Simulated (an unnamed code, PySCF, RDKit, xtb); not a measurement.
# Which structure has the formula CH2B?, part 2 of 2

Only the formula CH2B is given (odd number of electrons). Aim: find the structure of lowest free energy at 298.15 K, then its properties.

xtb, the unnamed code and PySCF; isolated molecules. The steps go on from the part before.

## Step 13: Frequencies after a tight-binding relaxation (GFN2-xTB)

start.xyz reads:

```xyz
4
c249
C      0.000000     0.000000    -0.706618
B      0.000000     0.000000     0.653841
H      0.000000     0.000000    -1.786937
H      0.000000     0.000000     1.839714
```

Started as:

```
$ xtb start.xyz --gfn 2 --ohess tight --uhf 1
```

The program printed, cut to the lines that bear on the results:

```text
* xtb version 6.7.1
[...]
          :  # basis functions                  10          :
[...]
          :  # electrons                         9          :
[...]
          :  Hamiltonian                  GFN2-xTB          :
[...]
          :  net charge                          0          :
          :  unpaired electrons                  1          :
[...]
   *** convergence criteria satisfied after 13 iterations ***
[...]
   *** GEOMETRY OPTIMIZATION CONVERGED AFTER 4 ITERATIONS ***
[...]
   *** convergence criteria satisfied after 3 iterations ***
[...]
         ::                     SUMMARY                     ::
         :::::::::::::::::::::::::::::::::::::::::::::::::::::
         :: total energy              -4.243880007406 Eh    ::
         :: gradient norm              0.000637130869 Eh/a0 ::
         :: HOMO-LUMO gap              5.981547568682 eV    ::
         ::.................................................::
         :: SCC energy                -4.336402337967 Eh    ::
         :: -> isotropic ES            0.017454823311 Eh    ::
         :: -> anisotropic ES          0.001550738163 Eh    ::
         :: -> anisotropic XC          0.003870100528 Eh    ::
         :: -> dispersion             -0.000909158686 Eh    ::
         :: repulsion energy           0.092522330561 Eh    ::
         :: add. restraining           0.000000000000 Eh    ::
         :: total charge               0.000000000000 e     ::
         :::::::::::::::::::::::::::::::::::::::::::::::::::::
[...]
         5        1.5000           -0.3654249              -9.9437 (HOMO)
         6                         -0.1456071              -3.9622 (LUMO)
[...]
     #   Z          covCN         q      C6AA      α(0)
     1   6          1.835    -0.169    36.001     9.693
     2   5          1.853     0.181    38.476    13.064
     3   1          0.927     0.052     2.297     2.370
     4   1          0.946    -0.064     4.448     3.297
[...]
molecular dipole:
                 x           y           z       tot (Debye)
 q only:        0.000       0.000       0.055
Molecule has the following symmetry elements: (Cinf) (sigma)
It seems to be the Cinfv point group
[...]
          | TOTAL ENERGY               -4.243880007406 Eh   |
          | TOTAL ENTHALPY             -4.216710598084 Eh   |
          | TOTAL FREE ENERGY          -4.240549104665 Eh   |
          | GRADIENT NORM               0.000637099829 Eh/α |
[...]
```

## Step 14: Electronic excitations (TD-CAM-B3LYP/def2-SVPD)

calc.py reads:

```python
from pyscf import gto, dft, tdscf

molecule = gto.M(
    atom=[
    ('C', (0.000000, 0.000000, -0.706618)),
    ('B', (0.000000, 0.000000, 0.653841)),
    ('H', (0.000000, 0.000000, -1.786937)),
    ('H', (0.000000, 0.000000, 1.839714)),
],
    max_memory=1860,
    verbose=3,
    basis='def2-svpd',
    spin=1,
    charge=0,
)

mf = dft.UKS(molecule)
mf.xc = 'cam-b3lyp'
mf = mf.density_fit(auxbasis='def2-universal-jkfit')
mf.grids.level = 2
mf.max_cycle = 100
mf.kernel()
if not mf.converged:
    mf = mf.newton().run(mf.mo_coeff, mf.mo_occ)

energy = mf.e_tot
print(f'total energy: {energy:.8f} hartree')

td = mf.TDA()
td.nstates = 5
td.kernel()
td.analyze()
roots = td.e * 27.211386
osc = td.oscillator_strength()
print('state   eV      nm      f')
for i, (w, f) in enumerate(zip(roots, osc), 1):
    print('%3d %9.4f %8.1f %9.5f' % (i, w, 1239.842 / w, f))
```

Started as:

```
$ OMP_NUM_THREADS=1 python calc.py
```

The program printed:

```text
WARN: HOMO -0.260024693920284 >= LUMO -0.260024693920284

converged SCF energy = -63.9280679412554  <S^2> = 0.75303448  2S+1 = 2.0030322
total energy: -63.92806794 hartree
Excitation energies (eV)
[0.08569868 4.54330687 4.84490616 5.56782526 5.65187261]

** Excitation energies and oscillator strengths **
state   eV      nm      f
  1    0.0857  14467.5   0.00000
  2    4.5433    272.9   0.00017
  3    4.8449    255.9   0.00000
  4    5.5678    222.7   0.00095
  5    5.6519    219.4   0.00065
```

The roots found:

```
excited state  energy (eV)  strength
            1        0.086    0.0000
            2        4.543    0.0002
            3        4.845    0.0000
            4        5.568    0.0009
            5        5.652    0.0006
```

## Step 15: The cation at the same geometry (PBE0/def2-TZVPD)

input.yaml reads:

```yaml
crystal:
  periodic: [false, false, false]
  atoms:
    - {symbol: C, position_ang: [0.000000, 0.000000, -0.706618]}
    - {symbol: B, position_ang: [0.000000, 0.000000, 0.653841]}
    - {symbol: H, position_ang: [0.000000, 0.000000, -1.786937]}
    - {symbol: H, position_ang: [0.000000, 0.000000, 1.839714]}
basis:
  gaussian: {orbitals: def2-TZVPD}
total_charge: 1
hamiltonian: {xc: pbe0}
```

Started as:

```
$ dft run input.yaml --threads 1 --pin off --max-ram 2610MiB --events-out events.jsonl --progress --plain --runs-dir runs
```

The program printed:

```text
Warning: RAYON_NUM_THREADS=1 ignored (pool sized by the plan → 1); use --threads N
[... 2 set-up lines as earlier in the session ...]
  parameter a = 0.25
  parameter kappa = 0.804
  parameter beta = 0.06672455060314922
  exchange = (1 - a)*pbe_x(kappa = kappa, mu = beta*pi^2/3) + a*exact_x
  correlation = pbe_c(beta = beta)
441 factors; their error is unknown
mean field evaluation 1: about -1726.1611 eV, gradient 3.5e1 eV
mean field evaluation 2: about -1726.5287 eV, gradient 3.1e1 eV
mean field evaluation 4: about -1729.1692 eV, gradient 8.6e-1 eV
mean field evaluation 8: about -1729.1526 eV, gradient 4.1e-3 eV
mean field -1729.15264544 eV, -63.5451876583 hartree, gradient 7.1e-5 eV, S^2 0.000000; 0 other end points of the search recorded, 0 dependent functions left out
reference -1729.15266847 eV, -63.5451885045 hartree; 6, 6 occupied and 86, 86 virtual orbitals, 441 factors
Total energy: -1729.15266847 eV, -63.5451885045 hartree
```

Run time: 0.89 s. Hardware: 1 thread of Arm Neoverse V1, shared host.

Difference from the parent: 11.01 eV. Only this spin of the product was run; a higher spin can lie lower.

## Step 16: The anion at the same geometry (PBE0/def2-TZVPD)

input.yaml reads:

```yaml
crystal:
  periodic: [false, false, false]
  atoms:
    - symbol: C
      position_ang: [0.000000, 0.000000, -0.706618]
    - symbol: B
      position_ang: [0.000000, 0.000000, 0.653841]
    - symbol: H
      position_ang: [0.000000, 0.000000, -1.786937]
    - symbol: H
      position_ang: [0.000000, 0.000000, 1.839714]
basis:
  gaussian:
    orbitals: def2-TZVPD
total_charge: -1
hamiltonian:
  xc: pbe0
scf:
  lower_state_search: "off"
```

Started as:

```
$ dft run input.yaml --threads 1 --pin off --max-ram 2610MiB --events-out events.jsonl --progress --plain --runs-dir runs
```

The program printed, cut to the lines that bear on the results:

```text
Warning: RAYON_NUM_THREADS=1 ignored (pool sized by the plan → 1); use --threads N
[... 2 set-up lines as earlier in the session ...]
[...]
441 factors; their error is unknown
[...]
mean field -1741.95956590 eV, -64.0158333042 hartree, gradient 5.2e-6 eV, S^2 0.000000; 0 other end points of the search recorded, 0 dependent functions left out
reference -1741.95959105 eV, -64.0158342283 hartree; 7, 7 occupied and 85, 85 virtual orbitals, 441 factors
Total energy: -1741.95959105 eV, -64.0158342283 hartree
Checks for a lower state left out: stability, starts, cluster_reference, orbital_swaps, neighbouring_geometries, increment
```

Wall time 0.6 s (1 thread of Arm Neoverse V1, shared host).

Parent less the species with the added electron: 1.80 eV.

## Step 17: Polarisability (PBE0/def2-SVPD)

start.xyz, as its differences from that of step 13:

```diff
@@ -1,3 +1,3 @@
 4
-c249
+CH2B
 C      0.000000     0.000000    -0.706618
```

run.py reads:

```python
# B=[CH]
import numpy
from pyscf import gto, dft
from pyscf.prop.polarizability import uks

mol = gto.M(
    atom='start.xyz',
    basis='def2-svpd',
    max_memory=1860,
    verbose=3,
    spin=1,
)

mf = dft.UKS(mol, xc='pbe0')
mf = mf.density_fit(auxbasis='def2-universal-jkfit')
mf.max_cycle = 100
mf.grids.level = 3
mf.kernel()
if not mf.converged:
    mf = mf.newton().run(mf.mo_coeff, mf.mo_occ)

etot = mf.e_tot
print('E(%s) = %.9f' % ('PBE0', etot))
pol = uks.Polarizability(mf)
alpha = pol.polarizability()
print('isotropic polarizability %.4f bohr^3' % (numpy.trace(alpha) / 3))
alpha_w = pol.polarizability_with_freq(freq=0.0773)
```

Started as:

```
$ OMP_NUM_THREADS=1 python run.py
```

The program printed:

```text
WARN: HOMO -0.273249784737839 >= LUMO -0.273249784737839

converged SCF energy = -63.8815615607085  <S^2> = 0.7536136  2S+1 = 2.0036103
E(PBE0) = -63.881561561
isotropic polarizability 27.5961 bohr^3
```

## Step 18: The quartet at the same geometry (PBE0/def2-TZVPD)

input.yaml reads:

```yaml
basis:
  gaussian:
    orbitals: def2-TZVPD
crystal:
  periodic: [false, false, false]
  atoms:
    - {symbol: C, position_ang: [0.000000, 0.000000, -0.706618]}
    - {symbol: B, position_ang: [0.000000, 0.000000, 0.653841]}
    - {symbol: H, position_ang: [0.000000, 0.000000, -1.786937]}
    - {symbol: H, position_ang: [0.000000, 0.000000, 1.839714]}
magnetization:
  spin_polarized: true
  initial_magnetization: 3
hamiltonian:
  xc: {name: PBE0}
```

Started as:

```
$ dft run input.yaml --threads 1 --pin off --max-ram 2610MiB --events-out events.jsonl --progress --plain --runs-dir runs
```

The program printed, cut to the lines that bear on the results:

```text
Warning: RAYON_NUM_THREADS=1 ignored (pool sized by the plan → 1); use --threads N
[... 7 set-up lines as earlier in the session ...]
441 factors; their error is unknown
mean field evaluation 1: about -1734.2671 eV, gradient 1.7e1 eV
mean field evaluation 2: about -1734.9798 eV, gradient 1.3e1 eV
mean field evaluation 4: about -1735.9769 eV, gradient 4.2e-1 eV
mean field evaluation 8: about -1735.9728 eV, gradient 2.2e-1 eV
mean field evaluation 16: about -1735.9730 eV, gradient 2.1e-5 eV
mean field -1735.97299336 eV, -63.7958308211 hartree, gradient 2.1e-5 eV, S^2 3.763883; 0 other end points of the search recorded, 0 dependent functions left out
reference -1735.97302404 eV, -63.7958319486 hartree; 8, 5 occupied and 84, 87 virtual orbitals, 441 factors
Total energy: -1735.97302404 eV, -63.7958319486 hartree
```

Run time: 1.9 s. Hardware: 1 thread of Arm Neoverse V1, shared host.

It lies 4.19 eV above the doublet.

## Step 19: Stability of the SCF solution (PBE0/def2-SVP)

job.py reads:

```python
from pyscf import gto, dft

mol = gto.M(
    atom=[
    ('C', (0.000000, 0.000000, -0.706618)),
    ('B', (0.000000, 0.000000, 0.653841)),
    ('H', (0.000000, 0.000000, -1.786937)),
    ('H', (0.000000, 0.000000, 1.839714)),
],
    max_memory=1860,
    basis='def2-svp',
    spin=1,
    verbose=3,
)

calc0 = dft.UKS(mol)
calc0.xc = 'pbe0'
calc0 = calc0.density_fit(auxbasis='def2-universal-jkfit')
calc0.grids.level = 3
calc0.max_cycle = 100
calc0.kernel()
if not calc0.converged:
    calc0 = calc0.newton().run(calc0.mo_coeff, calc0.mo_occ)

e_final = calc0.e_tot
print('Final energy', e_final)
mo_i, mo_e, stable_i, stable_e = calc0.stability(internal=True, external=True, return_status=True)
print('stable: internal', stable_i, 'external', stable_e)
```

Started as:

```
$ OMP_NUM_THREADS=1 python job.py
```

The program printed:

```text
WARN: HOMO -0.273351322147371 >= LUMO -0.27335132214737

converged SCF energy = -63.8788903346487  <S^2> = 0.7534511  2S+1 = 2.0034481
Final energy -63.87889033464868
<class 'pyscf.df.df_jk.DFUKS'> wavefunction is stable in the internal stability analysis
<class 'pyscf.df.df_jk.DFUKS'> wavefunction is stable in the real -> complex stability analysis
<class 'pyscf.df.df_jk.DFUKS'> wavefunction has an UHF/UKS -> GHF/GKS instability
stable: internal True external False
```

The stability test raises a flag; for an open shell a flag towards a general spinor solution can be the free rotation of the spin.

## Step 20: Outcome

What follows sums up all 2 parts.

| quantity | value |
| --- | --- |
| lowest structure found | B=[CH], doublet, C∞v |
| next finalist | [B]=C, doublet, 10.4 kcal/mol higher in G |
| share at equilibrium, among the finalists | 100.0 % |
| funnel | 20 starts, 2 minima at GFN2-xTB, 2 screening runs, 2 relaxed, 2 ranked |
| harmonic wavenumbers, lowest and highest (PBE0-D3(BJ)/def2-SVP) | 541 and 3412 cm⁻¹ |
| rotational constants, same geometry | 0.9816 cm⁻¹ |
| dipole moment (PBE0/def2-TZVPD) | 0.03 D |
| HOMO energy (highest over α and β) (PBE0/def2-TZVPD) | -6.88 eV |
| LUMO energy (lowest over α and β) (PBE0/def2-TZVPD) | -3.89 eV |
| lowest excitation (TD-CAM-B3LYP/def2-SVPD) | 0.09 eV (f = 0.000) |
| vertical ionisation energy (to the singlet cation) | 11.01 eV |
| vertical electron affinity | 1.80 eV |
| vertical quartet less doublet | +4.19 eV |

The search ends on `B=[CH]`. Among the finalists first place is clear (10.4 kcal/mol); structures outside the list aren't covered. GFN2-xTB, HF/STO-3G, r2SCAN-D4/def2-SVP, PBE0-D3(BJ)/def2-SVP, HF/def2-TZVPP and MP2/def2-TZVPP already put its bonding pattern lowest among the structures in one piece. A large T1 diagnostic among the finalists warns that one reference determinant may not suffice. It concerns: the finalist [B]=C (doublet). The lowest root, under 0.4 eV, can be the other component of a degenerate ground state rather than an excitation. The stability test raises a flag; for an open shell a flag towards a general spinor solution can be the free rotation of the spin. Lowest found is not proven lowest: the search is finite, and each finalist counts with one conformer.
